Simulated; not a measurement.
in.yaml

```yaml
crystal:
  periodic: [false, false, false]
  atoms:
    - {symbol: H, position_ang: [-2.236436, 0.000000, 0.000000]}
    - {symbol: H, position_ang: [-1.130436, 0.000000, 0.000000]}
    - {symbol: B, position_ang: [0.184564, 0.000000, 0.000000]}
    - {symbol: H, position_ang: [0.693637, 0.000000, 1.077008]}
    - {symbol: H, position_ang: [0.693637, 0.000000, -1.077008]}
basis:
  gaussian: {orbitals: def2-mTZVP}
magnetization: {spin_polarized: false, initial_magnetization: 1}
hamiltonian: {pseudopotentials: {relativity: scalar}}
correlation: {active_space: {window: {electrons: 1, orbitals: 7}, states: [{multiplicity: 2, weights: [0.5, 1]}]}}
scf: {lower_state_search: off}
```

```sh
$ dft run in.yaml --threads 1 --pin off --events-out ev --progress --plain --max-ram 2393MiB
```

Log:

```
these checks for a lower state are left out or cut short: stability, starts, cluster_reference, orbital_swaps, neighbouring_geometries, increment
542 factors; integrals over basis functions are off by at most 2.5e-7 eV
mean field evaluation 1: about -730.1191 eV, gradient 9.8e0 eV
mean field evaluation 2: about -730.1168 eV, gradient 9.8e0 eV
mean field evaluation 4: about -730.9999 eV, gradient 1.1e0 eV
mean field evaluation 8: about -731.0428 eV, gradient 8.7e-4 eV
mean field -731.04280370 eV, -26.8653275175 hartree, gradient 2.7e-6 eV, S^2 0.750000; 0 other end points of the search recorded, 0 dependent functions left out
reference -731.04280370 eV, -26.8653275175 hartree; 5, 4 occupied and 26, 27 virtual orbitals, 542 factors
state -730.31935067 eV, -26.8387411088 hartree
state -728.57666558 eV, -26.7746986129 hartree
Total energy: -729.15756061 eV, -26.7960461116 hartree
Relativity: scalar
Checks for a lower state left out: stability, starts, cluster_reference, orbital_swaps, neighbouring_geometries, increment
```

The total printed last is the weighted mean of the 2 states, 1.162 eV above the lowest of them, and is no single state's energy. Before any correction even the lowest state lies above the reference determinant, by 0.72 eV, so the averaged orbitals or the space serve it badly.

Ran on 1 thread of Arm Neoverse V2, shared host: 0.18 s wall, 0.07 GiB peak host memory.
